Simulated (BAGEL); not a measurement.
# triplet C2H2N2S, step by step

Wanted: a single-point energy (triplet C2H2N2S, ROHF/x2c-SV(P)all), then the energy (singlet C2H2N2S, HF/x2c-SVPall), then a single-point energy (triplet C2H2N2S, ROHF/x2c-SVPall), then the energy (singlet C2H2N2S, HF/x2c-TZVPall), then a single-point energy (triplet C2H2N2S, ROHF/x2c-TZVPall), then the energy (singlet C2H2N2S, HF/x2c-QZVPall), then the energy (triplet C2H2N2S, ROHF/x2c-QZVPall) of C2H2N2S. 

The calculation is run with BAGEL 1.2.2.

1 further run of the same task is left out (set aside as unsound or not needed).

## (1) The system as given

The species is C2H2N2S (7 atoms), meant as a triplet with charge 0. As SMILES of the parent species, `c1csnn1`. The coordinates come from a GFN2-xTB relaxation. That shape belongs to the parent species and isn't relaxed for this state.

Bond lengths: C1–C2 1.371 Å, C2–S3 1.706 Å, S3–N4 1.660 Å, C1–N5 1.341 Å, N4–N5 1.253 Å, C1–H6 1.073 Å, C2–H7 1.070 Å. Angles: C1–C2–S3 107.9°, C2–C1–N5 112.7°, C2–S3–N4 91.1°, S3–N4–N5 113.3°, C1–N5–N4 115.0°, C1–C2–H7 129.7°, S3–C2–H7 122.4°, C2–C1–H6 127.2°, N5–C1–H6 120.0°.

## (2) The energy at ROHF/x2c-SV(P)all (DKH2, density fitting with tzvpp-jkfit, property spin gap) (run 1)

input.json

```json
{ "bagel": [

{
  "title": "molecule",
  "basis": "x2c-sv_p_all.json",
  "df_basis": "tzvpp-jkfit",
  "angstrom": true,
  "dkh": true,
  "geometry": [
    { "atom": "C", "xyz": [       0.531610,       0.590150,       0.083870 ] },
    { "atom": "C", "xyz": [      -0.613890,       0.059540,       0.618760 ] },
    { "atom": "S", "xyz": [      -1.042000,      -1.306100,      -0.309050 ] },
    { "atom": "N", "xyz": [       0.273170,      -1.086060,      -1.298310 ] },
    { "atom": "N", "xyz": [       0.972270,      -0.095630,      -0.980860 ] },
    { "atom": "H", "xyz": [       1.068950,       1.453710,       0.426390 ] },
    { "atom": "H", "xyz": [      -1.190120,       0.384400,       1.459200 ] }
  ]
},

{
  "title": "rohf",
  "charge": 0,
  "nopen": 2
},

{
  "title": "print",
  "file": "orbitals.molden",
  "orbitals": true
}

]}
```

The basis set x2c-SV(P)all is read from a file made from the Basis Set Exchange's data (not shown).

Run with:

```sh
$ BAGEL_NUM_THREADS=1 BAGEL input.json > input.out
```

The program printed:

```text
* using 1 threads per process

  ===============================================================
  ===============================================================

  *** Geometry ***

  { "atom" : "C", "xyz" : [      1.004597,      1.115222,      0.158491 ] },
  { "atom" : "C", "xyz" : [     -1.160084,      0.112514,      1.169287 ] },
  { "atom" : "S", "xyz" : [     -1.969095,     -2.468171,     -0.584020 ] },
  { "atom" : "N", "xyz" : [      0.516216,     -2.052356,     -2.453450 ] },
  { "atom" : "N", "xyz" : [      1.837324,     -0.180715,     -1.853557 ] },
  { "atom" : "H", "xyz" : [      2.020023,      2.747114,      0.805760 ] },
  { "atom" : "H", "xyz" : [     -2.249001,      0.726411,      2.757488 ] },

  Number of auxiliary basis functions:      468

  Since a DF basis is specified, we compute 2- and 3-index integrals:
    o Being stored without compression. Storage requirement is 0.023 GB

  Number of basis functions:       78
  Number of electrons      :       44

    * METHOD: MOLECULE                             0.60

  *** Open-shell HF ***

  === Nuclear Repulsion ===
   210.4758589863

      * DIIS with orbital gradients will be used.

  === ROHF iteration (x2c-sv_p_all.json) ===
      0       -583.87688105          0.02372406           0.30
      1       -583.96384257          0.01314171           0.31
      2       -583.98246508          0.00828710           0.27
      3       -583.99317783          0.00206499           0.41
      4       -583.99499589          0.00130477           0.41
      5       -583.99611977          0.00062223           0.30
      6       -583.99686287          0.00041776           0.39
      7       -583.99732265          0.00033710           0.31
      8       -583.99752017          0.00026315           0.50
      9       -583.99772316          0.00027847           0.25
     10       -583.99777220          0.00026831           0.33
     11       -583.99774961          0.00027684           0.33
     12       -583.99778368          0.00028405           0.31
     13       -583.99774391          0.00026712           0.31
     14       -583.99762014          0.00026089           0.26
     15       -583.99738893          0.00021844           0.32
[... 76 lines of this table left out ...]
     92       -583.99706753          0.00000005           0.30
     93       -583.99706753          0.00000005           0.31
     94       -583.99706754          0.00000004           0.27
     95       -583.99706754          0.00000004           0.30
     96       -583.99706754          0.00000004           0.28
     97       -583.99706754          0.00000004           0.31
     98       -583.99706754          0.00000004           0.27
     99       -583.99706753          0.00000004           0.25
    * Max iteration reached in SCF.

    * S^2 (ROHF) is 2.0000

    * Permanent dipole moment:
           (    0.344621,    -0.432180,    -0.732018) a.u.

    * METHOD: ROHF                                30.15

    * METHOD: PRINT                                0.02

  ===============================================================
```

Run time: 31 s. Hardware: 1 thread of Intel Xeon at 2.50GHz (Skylake/Cascade Lake), shared host; peak memory 0.1 GiB.

The iterations ended before the threshold was met.

## (3) The singlet: a single-point energy at HF/x2c-SVPall (DKH2, density fitting with tzvpp-jkfit, property spin gap) (run 2)

calc.json

```json
{ "bagel": [

{
  "title": "molecule",
  "basis": "x2c-svpall.json",
  "df_basis": "tzvpp-jkfit",
  "angstrom": true,
  "dkh": true,
  "geometry": [
    { "atom": "C", "xyz": [       0.531610,       0.590150,       0.083870 ] },
    { "atom": "C", "xyz": [      -0.613890,       0.059540,       0.618760 ] },
    { "atom": "S", "xyz": [      -1.042000,      -1.306100,      -0.309050 ] },
    { "atom": "N", "xyz": [       0.273170,      -1.086060,      -1.298310 ] },
    { "atom": "N", "xyz": [       0.972270,      -0.095630,      -0.980860 ] },
    { "atom": "H", "xyz": [       1.068950,       1.453710,       0.426390 ] },
    { "atom": "H", "xyz": [      -1.190120,       0.384400,       1.459200 ] }
  ]
},

{
  "title": "hf"
},

{
  "title": "print",
  "file": "orbitals.molden",
  "orbitals": true
}

]}
```

The basis set x2c-SVPall is read from a file made from the Basis Set Exchange's data (not shown).

Run with:

```sh
$ BAGEL_NUM_THREADS=1 BAGEL calc.json > calc.out
```

The program printed:

```text
* using 1 threads per process

  ===============================================================
  ===============================================================

  *** Geometry ***

  { "atom" : "C", "xyz" : [      1.004597,      1.115222,      0.158491 ] },
  { "atom" : "C", "xyz" : [     -1.160084,      0.112514,      1.169287 ] },
  { "atom" : "S", "xyz" : [     -1.969095,     -2.468171,     -0.584020 ] },
  { "atom" : "N", "xyz" : [      0.516216,     -2.052356,     -2.453450 ] },
  { "atom" : "N", "xyz" : [      1.837324,     -0.180715,     -1.853557 ] },
  { "atom" : "H", "xyz" : [      2.020023,      2.747114,      0.805760 ] },
  { "atom" : "H", "xyz" : [     -2.249001,      0.726411,      2.757488 ] },

  Number of auxiliary basis functions:      468

  Since a DF basis is specified, we compute 2- and 3-index integrals:
    o Being stored without compression. Storage requirement is 0.026 GB

  Number of basis functions:       84
  Number of electrons      :       44

    * METHOD: MOLECULE                             0.58

  *** RHF ***

  === Nuclear Repulsion ===
   210.4758589863

      * DIIS with orbital gradients will be used.

  === RHF iteration (x2c-svpall.json) ===
      0       -583.98630482          0.01404971           0.13
      1       -584.07036630          0.01043590           0.13
      2       -584.12914189          0.00199951           0.12
      3       -584.13333084          0.00078302           0.13
      4       -584.13397127          0.00030478           0.15
      5       -584.13419732          0.00014080           0.22
      6       -584.13425979          0.00004795           0.18
      7       -584.13426356          0.00002764           0.15
      8       -584.13426434          0.00000718           0.14
      9       -584.13426439          0.00000450           0.16
     10       -584.13426442          0.00000195           0.15
     11       -584.13426442          0.00000097           0.14
     12       -584.13426442          0.00000048           0.14
     13       -584.13426442          0.00000031           0.15
     14       -584.13426442          0.00000012           0.15
     15       -584.13426442          0.00000006           0.15
     16       -584.13426442          0.00000004           0.15
     17       -584.13426442          0.00000002           0.13
     18       -584.13426442          0.00000001           0.15
    * SCF iteration converged.

    * Permanent dipole moment:
           (    0.799654,    -0.490536,    -1.204259) a.u.

    * METHOD: HF                                   3.61

    * METHOD: PRINT                                0.01

  ===============================================================
```

It took 4.8 s on 1 thread of Intel Xeon at 2.50GHz (Skylake/Cascade Lake), shared host; peak memory 0.11 GiB.

Runs 3 to 6 aren't shown in full; the table further down has their settings and results.

## (4) The energy at ROHF/x2c-QZVPall (DKH2, density fitting with qzvpp-jkfit, property spin gap) (run 7)

input.json

```json
{ "bagel" : [

{
  "title" : "molecule",
  "basis" : "x2c-qzvpall.json",
  "df_basis" : "qzvpp-jkfit",
  "angstrom" : true,
  "dkh" : true,
  "geometry" : [
    { "atom" : "C", "xyz" : [       0.531610,       0.590150,       0.083870 ] },
    { "atom" : "C", "xyz" : [      -0.613890,       0.059540,       0.618760 ] },
    { "atom" : "S", "xyz" : [      -1.042000,      -1.306100,      -0.309050 ] },
    { "atom" : "N", "xyz" : [       0.273170,      -1.086060,      -1.298310 ] },
    { "atom" : "N", "xyz" : [       0.972270,      -0.095630,      -0.980860 ] },
    { "atom" : "H", "xyz" : [       1.068950,       1.453710,       0.426390 ] },
    { "atom" : "H", "xyz" : [      -1.190120,       0.384400,       1.459200 ] }
  ]
},

{ "title" : "rohf", "nopen" : 2 },

{ "title" : "print", "file" : "orbitals.molden", "orbitals" : true }

]}
```

The basis set x2c-QZVPall is read from a file made from the Basis Set Exchange's data (not shown).

Run with:

```sh
$ BAGEL_NUM_THREADS=1 BAGEL input.json > input.out
```

The program printed:

```text
* using 1 threads per process

  ===============================================================
  ===============================================================

  *** Geometry ***

  { "atom" : "C", "xyz" : [      1.004597,      1.115222,      0.158491 ] },
  { "atom" : "C", "xyz" : [     -1.160084,      0.112514,      1.169287 ] },
  { "atom" : "S", "xyz" : [     -1.969095,     -2.468171,     -0.584020 ] },
  { "atom" : "N", "xyz" : [      0.516216,     -2.052356,     -2.453450 ] },
  { "atom" : "N", "xyz" : [      1.837324,     -0.180715,     -1.853557 ] },
  { "atom" : "H", "xyz" : [      2.020023,      2.747114,      0.805760 ] },
  { "atom" : "H", "xyz" : [     -2.249001,      0.726411,      2.757488 ] },

  Number of auxiliary basis functions:      468

  Since a DF basis is specified, we compute 2- and 3-index integrals:
    o Being stored without compression. Storage requirement is 0.480 GB

  Number of basis functions:      358
  Number of electrons      :       44

    * METHOD: MOLECULE                             3.63

  *** Open-shell HF ***

  === Nuclear Repulsion ===
   210.4758589863

      * DIIS with orbital gradients will be used.

  === ROHF iteration (x2c-qzvpall.json) ===
      0       -584.14578560          0.02083314           2.20
      1       -584.28149436          0.01487583           2.37
      2       -584.32133077          0.01196507           2.44
      3       -584.38863661          0.00166136           2.40
      4       -584.39182002          0.00090928           2.42
      5       -584.39407367          0.00044660           2.37
      6       -584.39575848          0.00037622           2.32
      7       -584.39676455          0.00027746           2.48
      8       -584.39743597          0.00014505           2.67
      9       -584.39813891          0.00013756           2.53
     10       -584.39823249          0.00011889           2.40
     11       -584.39834487          0.00013291           2.44
     12       -584.39826167          0.00012151           2.49
     13       -584.39821247          0.00012086           2.63
     14       -584.39808098          0.00010223           2.86
     15       -584.39782643          0.00007833           2.70
[... 48 lines of this table left out ...]
     64       -584.39776294          0.00000002           2.62
     65       -584.39776294          0.00000002           2.83
     66       -584.39776295          0.00000002           2.88
     67       -584.39776294          0.00000002           2.52
     68       -584.39776293          0.00000002           3.41
     69       -584.39776293          0.00000002           2.92
     70       -584.39776294          0.00000001           2.91
     71       -584.39776294          0.00000001           3.00
    * SCF iteration converged.

    * S^2 (ROHF) is 2.0000

    * Permanent dipole moment:
           (    0.289456,    -0.432972,    -0.682399) a.u.

    * METHOD: ROHF                               202.54

    * METHOD: PRINT                                0.29

  ===============================================================
```

It took 3.5 min on 1 thread of Intel Xeon at 2.50GHz (Skylake/Cascade Lake), shared host; peak memory 0.7 GiB.

## (5) Overview of the runs

| run | level | integral approximation | partner | energy (Eh) | wall time |
| --- | --- | --- | --- | --- | --- |
| 1 | ROHF/x2c-SV(P)all (DKH2, density fitting with tzvpp-jkfit, property spin gap) | tzvpp-jkfit | triplet | not converged | 31 s |
| 2 | HF/x2c-SVPall (DKH2, density fitting with tzvpp-jkfit, property spin gap) | tzvpp-jkfit | base | -584.134264 | 4.8 s |
| 3 | ROHF/x2c-SVPall (DKH2, density fitting with tzvpp-jkfit, property spin gap) | tzvpp-jkfit | triplet | -584.003372 | 22 s |
| 4 | HF/x2c-TZVPall (DKH2, density fitting with tzvpp-jkfit, property spin gap) | tzvpp-jkfit | base | -584.511038 | 11 s |
| 5 | ROHF/x2c-TZVPall (DKH2, density fitting with tzvpp-jkfit, property spin gap) | tzvpp-jkfit | triplet | -584.375873 | 47 s |
| 6 | HF/x2c-QZVPall (DKH2, density fitting with qzvpp-jkfit, property spin gap) | qzvpp-jkfit | base | -584.532622 | 31 s |
| 7 | ROHF/x2c-QZVPall (DKH2, density fitting with qzvpp-jkfit, property spin gap) | qzvpp-jkfit | triplet | -584.397763 | 3.5 min |

## (6) What came out

| quantity | value |
| --- | --- |
| run 7, ROHF/x2c-QZVPall: total energy | -584.39776 Eh |
| run 7, ROHF/x2c-QZVPall: dipole moment | 2.18 D |
| run 7, ROHF/x2c-QZVPall: ⟨S²⟩ | 2.000 |
| vertical energy of the triplet above the singlet, HF/x2c-SVPall | 3.562 eV |
| vertical energy of the triplet above the singlet, HF/x2c-TZVPall | 3.678 eV |
| vertical energy of the triplet above the singlet, HF/x2c-QZVPall | 3.670 eV |

What this shows: At HF/x2c-SVPall: at this shape the triplet lies 3.56 eV (82 kcal/mol) above the singlet. At HF/x2c-TZVPall: at this shape the triplet lies 3.68 eV (355 kJ/mol) above the singlet. At HF/x2c-QZVPall: at this shape the triplet lies 3.67 eV (85 kcal/mol) above the singlet. Over runs 3, 5, 7 the dipole moment (its size) runs from 2.18 D (ROHF/x2c-QZVPall) to 2.36 D (ROHF/x2c-SVPall). All runs together took 5.9 min, the longest 3.5 min. 1 of the 7 runs did not end normally.
